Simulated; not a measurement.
A run for the program: R-RI-MP2/aug-cc-pVTZ on C2H2 (SMILES C#C) with ghost functions, monomers drawn apart or pushed together. Files ending in .json are basis or fitting sets from the Basis Set Exchange.

Input:
```yaml
crystal:
  periodic: [false, false, false]
  atoms:
    - {symbol: C, position_ang: [0.02208480, 0.01081025, 3.06390848]}
    - {symbol: C, position_ang: [0.03740265, 0.01907624, 4.26128344]}
    - {symbol: H, position_ang: [0.00951752, 0.00214038, 1.99865126]}
    - {symbol: H, position_ang: [0.04998912, 0.02777767, 5.32372841]}
basis:
  gaussian:
    orbitals: aug-cc-pVTZ
    fitting: {mean_field: def2-universal-JKFIT, correlation: aug-cc-pVTZ-RIFIT.json}
    ghost_atoms:
      - {symbol: C, position_ang: [-0.38780770, -0.56419932, -0.41899659]}
      - {symbol: C, position_ang: [0.34346237, 0.54122439, -0.43295338]}
      - {symbol: H, position_ang: [0.06642078, -1.54771501, -0.42256377]}
      - {symbol: H, position_ang: [-1.47053193, -0.53076805, -0.40563144]}
      - {symbol: H, position_ang: [-0.11074857, 1.52474235, -0.43176067]}
      - {symbol: H, position_ang: [1.42618238, 0.50773441, -0.44873624]}
magnetization: {spin_polarized: false}
correlation: {method: mp2, electrons: outside_noble_gas}
scf: {lower_state_search: off}
```

The head of its log:

```
WARN dft: RAYON_NUM_THREADS=1 ignored (pool sized by the plan → 1); use --threads N
Functional definition: HF
these checks for a lower state are left out or cut short: stability, starts, cluster_reference, orbital_swaps, neighbouring_geometries, increment
integrals: 0.33 GiB planned
408 factors; integrals over basis functions are off by at most 9.5e-1 eV
mean field: 0.55 GiB planned
mean field evaluation 1: about -2089.5647 eV, gradient 2.5e1 eV
mean field evaluation 2: about -2091.0234 eV, gradient 8.4e0 eV
mean field evaluation 4: about -2091.2131 eV, gradient 1.2e-1 eV
mean field evaluation 8: about -2091.2132 eV, gradient 1.9e-6 eV
mean field -2091.21315908 eV, -76.8506661208 hartree, gradient 1.9e-6 eV, S^2 0.000000; 0 other end points of the search recorded, 0 dependent functions left out
2 core orbitals not correlated
700 factors; their error is unknown
reference -2091.21315908 eV, -76.8506661208 hartree; 5, 5 occupied and 315, 315 virtual orbitals, 700 factors
```

Question: Predict the final total energy.

Answer: -77.1640 hartree.
